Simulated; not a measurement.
**Molecular dynamics of BH$_{4}$NO**

Input:

```yaml
crystal:
  periodic: [false, false, false]
  atoms:
    - { symbol: B, position_ang: [-0.382776, -0.350525, 0.44645] }
    - { symbol: H, position_ang: [0.932405, -0.196248, 1.09019] }
    - { symbol: O, position_ang: [1.193868, 0.184917, 0.084491] }
    - { symbol: H, position_ang: [1.64513, -0.575987, -0.325484] }
    - { symbol: "N", position_ang: [-1.159871, -0.092751, -0.661643] }
    - { symbol: H, position_ang: [-2.150271, -0.30303, -0.677756] }
    - { symbol: H, position_ang: [-0.805986, 0.381722, -1.489446] }
basis:
  gaussian: { orbitals: def2-SVP }
hamiltonian:
  xc: cam_b3lyp
  dispersion: d4
md:
  timestep: 0.5
  n_steps: 200
  ensemble: nve
  temperature: 100.0
  initial_velocities: maxwell_boltzmann
  seed: 5642
```

Launched with:

```bash
$ dft run input.yaml --threads 1 --pin off --max-ram 2048MiB --backend cpu --events-out ev --progress --plain --runs-dir out
```

It starts at the highest image of a converged band. Of that band: Neighbouring images differ by up to 2.2 eV, so the band resolves the path poorly. A vibrational analysis at the climbing image gives one clearly imaginary mode, 1099i cm⁻¹: a first-order saddle point.

Output, in part (step lines, the closing report, with atoms numbered from 0):

```
md step     0: t =     0.00 fs  T =   100.0 K  F+E_penalty+E_count = -4271.25679518 eV  E_kin = 0.064630 eV  conserved = -4271.19216518 eV  (23 SCF iters)
md step     1: t =     0.50 fs  T =    98.8 K  F+E_penalty+E_count = -4271.25599946 eV  E_kin = 0.063847 eV  conserved = -4271.19215245 eV  (28 SCF iters)
md step     2: t =     1.00 fs  T =    95.5 K  F+E_penalty+E_count = -4271.25382612 eV  E_kin = 0.061706 eV  conserved = -4271.19212007 eV  (28 SCF iters)
md step     3: t =     1.50 fs  T =    90.8 K  F+E_penalty+E_count = -4271.25077933 eV  E_kin = 0.058699 eV  conserved = -4271.19207992 eV  (28 SCF iters)
md step     4: t =     2.00 fs  T =    85.8 K  F+E_penalty+E_count = -4271.24748568 eV  E_kin = 0.055440 eV  conserved = -4271.19204590 eV  (25 SCF iters)
md step     5: t =     2.50 fs  T =    81.2 K  F+E_penalty+E_count = -4271.24447846 eV  E_kin = 0.052451 eV  conserved = -4271.19202765 eV  (25 SCF iters)
md step     6: t =     3.00 fs  T =    77.4 K  F+E_penalty+E_count = -4271.24204870 eV  E_kin = 0.050023 eV  conserved = -4271.19202617 eV  (25 SCF iters)
md step     7: t =     3.50 fs  T =    74.6 K  F+E_penalty+E_count = -4271.24022888 eV  E_kin = 0.048195 eV  conserved = -4271.19203375 eV  (28 SCF iters)
[... lines left out ...]
Total energy: -4273.11627574 eV, -157.0341267110 hartree
Atom 0 at     0.035533    -0.454048     0.362876 Å, force    -6.531981     0.123704    -3.856932 eV/Å
Atom 1 at    -0.538950    -1.379054     0.795912 Å, force     1.192902    -0.811183     1.981941 eV/Å
Atom 2 at     1.137221     0.224552     0.173924 Å, force     1.526478     0.028831    -0.362015 eV/Å
Atom 3 at     1.241214     0.445392    -0.772564 Å, force    -0.091627     0.312007     0.665685 eV/Å
Atom 4 at    -1.279115    -0.054338    -0.607001 Å, force     4.552508     2.230213    -2.474084 eV/Å
Atom 5 at    -2.085833    -0.276037    -1.183780 Å, force    -0.876078    -1.698350     1.541964 eV/Å
Atom 6 at    -0.925076     0.463491    -1.524574 Å, force     0.227798    -0.185222     2.503441 eV/Å
Dipole moment:     0.118197     0.021799    -0.479435 e Å
```

The steps, from the saved trajectory:

| time (fs) | T (K) | potential energy less start (eV) | conserved less start (meV/atom) |
| --- | --- | --- | --- |
| 0 | 100 | 0.000 | 0.00 |
| 3 | 77 | 0.015 | 0.02 |
| 6 | 76 | 0.016 | 0.04 |
| 9 | 216 | -0.074 | 0.08 |
| 12 | 875 | -0.499 | 0.27 |
| 15 | 3071 | -1.920 | 0.01 |
| 18 | 5264 | -3.345 | -1.04 |
| 21 | 4289 | -2.710 | -0.37 |
| 24 | 2451 | -1.520 | -0.05 |
| 27 | 1822 | -1.112 | 0.08 |
| 30 | 2902 | -1.814 | -0.54 |
| 33 | 2686 | -1.667 | 0.60 |
| 36 | 5297 | -3.374 | -2.11 |
| 39 | 3454 | -2.167 | 0.05 |
| 42 | 2523 | -1.566 | -0.03 |
| 45 | 2595 | -1.612 | 0.01 |
| 48 | 3741 | -2.358 | -0.65 |
| 51 | 1779 | -1.064 | 3.03 |
| 54 | 5500 | -3.503 | -1.86 |
| 57 | 3695 | -2.324 | -0.16 |
| 60 | 2068 | -1.270 | 0.19 |
| 63 | 3251 | -2.036 | 0.07 |
| 66 | 5874 | -3.749 | -2.43 |
| 69 | 2872 | -1.784 | 1.05 |
| 72 | 3213 | -2.017 | -0.66 |
| 75 | 1859 | -1.135 | 0.27 |
| 78 | 3235 | -2.028 | -0.34 |
| 81 | 4751 | -3.011 | -0.66 |
| 84 | 4247 | -2.685 | -0.65 |
| 87 | 3247 | -2.035 | -0.10 |
| 90 | 3868 | -2.439 | -0.58 |
| 93 | 3590 | -2.258 | -0.30 |
| 96 | 3415 | -2.146 | -0.45 |
| 99 | 3125 | -1.958 | -0.42 |

All steps were run. Fragments with unpaired electrons part while the orbitals are held closed-shell, so from then on the energies and the motion are artefacts of the method.

Between its relaxed ends the band would form H2–O3 and break B1–H2, B1–O3. These pairs go: H2–O3 1.11 → 2.40 Å, B1–H2 1.47 → 1.17 Å, B1–O3 1.70 → 1.31 Å. In the last frame they stand as before the step (other bonds may differ from the relaxed reactants and products). These pairs come and go: their bonding changes 12 times, last at 97 of 100 fs, so the outcome isn't settled. It ends as one piece, BH4NO. Pairs count as bonded within 1.25 times the sum of covalent radii (0.12 Å more for H–H).

Last frame:

```xyz
7
Properties=species:S:1:pos:R:3
B 0.035 -0.454 0.363
H -0.539 -1.379 0.796
O 1.137 0.225 0.174
H 1.241 0.445 -0.773
N -1.279 -0.054 -0.607
H -2.086 -0.276 -1.184
H -0.925 0.464 -1.525
```

Run time: 5 min on 1 thread of Arm Neoverse V1 (shared host), peak memory 0.11 GiB.
